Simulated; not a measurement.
`CN=C=S`. Total charge 0; spin multiplicity 1.

Cartesian coordinates in Å:
```
C 0.4541 -0.8410 0.2378
N -0.2069 0.2401 -0.3805
C -0.7198 1.3001 -0.4427
S -1.4202 2.7038 -0.6124
H 0.7547 -0.5792 1.2556
H 1.3435 -1.1126 -0.3344
H -0.2052 -1.7111 0.2765
```

Question: List the harmonic frequencies (cm⁻¹, unscaled) at PBE0-D4/def2-TZVP. (Best estimate.)

Answer: Computed: 17i, 87, 464, 483, 693, 1123, 1144, 1192, 1450, 1478, 1488, 2253, 3044, 3118, 3123.

Wall-clock time of a run on this molecule: PBE0-D4/def2-TZVP vibrational analysis, 75 s. It ran on 2 threads of AMD EPYC 7R13. Shared host; development build.
